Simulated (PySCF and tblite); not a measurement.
Values are calculated unless marked as measured or tabulated.
System: C3H4O2, numbered as in [O:1]=[CH:2]/[CH:3]=[CH:4]/[OH:5].

Level: PBE0/pcSseg-2 + D3(BJ) on GFN2-xTB stationary points, with GFN2-xTB thermal terms. Rates follow Eyring's equation with the number of equivalent paths and no tunnelling. Run with tblite and PySCF.

(1) Estimate the barrier and the room-temperature rate of the rotation about the C4–O5 bond (torsion C3–C4–O5–H from 0° to 180°, rising).

Answers

(1) The electronic barrier is 8.1 kcal/mol and ΔG‡(298 K) 6.9 kcal/mol, over a C1 saddle with an imaginary mode of 587i cm⁻¹ (GFN2-xTB). With 2 equivalent paths, k is 1.1×10⁸ s⁻¹, a mean lifetime of the start of 9.2 ns against this motion. The end lies 1.2 kcal/mol above the start in free energy.

The calculation behind this (9 atoms in its input) needed 65 s on one thread of Intel Xeon at 2.6 GHz, with a peak memory of 0.86 GiB. The host was shared, so the time is rough.
